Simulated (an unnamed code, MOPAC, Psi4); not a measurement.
Process, species as SMILES: OC (CH4O) → C[O-] + H+

Wanted: gas-phase deprotonation energy (enthalpy at 298 K), in kcal/mol. Set-up: six Cartesian d functions in 6-31G* and its kin unless marked 5d; valence correlation only; no spin-orbit coupling; non-relativistic; dispersion terms only where a functional's name holds one. Basis-set limits of correlation are two-point, X^-3; Hartree-Fock from the larger set. [CCSD(T)-MP2]/basis is that difference in the basis named. Ab initio and DFT rows: single points at B3LYP-D3(BJ) geometries (unnamed code), with unscaled harmonic terms from B3LYP/6-31G* at its own minima. Semi-empirical rows: MOPAC heats of formation at their own minima for 298 K, the proton's as measured. Anions need diffuse functions, which STO-3G, LANL2DZ, def2-SVP, cc-pVDZ and Pople sets without + lack.

```json
[
 {"species": "CO (CH4O)", "coefficient": "-1", "E at wB97X-D/6-31G* (Psi4), Eh": "-115.67702", "E at wB97M-V/def2-TZVPD (unnamed code), Eh": "-115.71687", "H(298 K) - E, kcal/mol": "34.95", "heat of formation at AM1 (MOPAC), kcal/mol": "-57.05"},
 {"species": "C[O-]", "coefficient": "+1", "E at wB97X-D/6-31G* (Psi4), Eh": "-115.03129", "E at wB97M-V/def2-TZVPD (unnamed code), Eh": "-115.09933", "H(298 K) - E, kcal/mol": "24.19", "heat of formation at AM1 (MOPAC), kcal/mol": "-38.52"},
 {"species": "H+", "coefficient": "+1", "E at wB97X-D/6-31G* (Psi4), Eh": "0.00000", "E at wB97M-V/def2-TZVPD (unnamed code), Eh": "0.00000", "H(298 K) - E, kcal/mol": "1.48", "heat of formation at AM1 (MOPAC), kcal/mol": "365.69"}
]
```

Coupled cluster (unnamed code) is a level with limits of its own, used here on species with T1 under 0.025 (0.045 for open shells) and stable references: RI-MP2/CBS(aug-cc-pVTZ,aug-cc-pVQZ)+[CCSD(T)-MP2]/aug-cc-pVTZ. Value to compare with, RI-MP2/CBS(aug-cc-pVTZ,aug-cc-pVQZ)+[CCSD(T)-MP2]/aug-cc-pVTZ (unnamed code): 382.2 kcal/mol. 1 Eh = 627.5095 kcal/mol.

Problem. Compute it at each level from the table, and compare with RI-MP2/CBS(aug-cc-pVTZ,aug-cc-pVQZ)+[CCSD(T)-MP2]/aug-cc-pVTZ (unnamed code).

Solution. 
- wB97X-D/6-31G*: the sum of coefficient times E is 0.64573 Eh, or 405.20 kcal/mol; the thermal terms add -9.28. Result: 395.9 kcal/mol. Its difference against RI-MP2/CBS(aug-cc-pVTZ,aug-cc-pVQZ)+[CCSD(T)-MP2]/aug-cc-pVTZ (unnamed code) is 13.7 kcal/mol.
- wB97M-V/def2-TZVPD: the sum of coefficient times E is 0.61754 Eh, or 387.51 kcal/mol; the thermal terms add -9.28. Result: 378.2 kcal/mol. Its difference against RI-MP2/CBS(aug-cc-pVTZ,aug-cc-pVQZ)+[CCSD(T)-MP2]/aug-cc-pVTZ (unnamed code) is -4.0 kcal/mol.
- AM1: the sum of coefficient times heat of formation is 384.22 kcal/mol; it needs no thermal term. Its difference against RI-MP2/CBS(aug-cc-pVTZ,aug-cc-pVQZ)+[CCSD(T)-MP2]/aug-cc-pVTZ (unnamed code) is 2.0 kcal/mol.
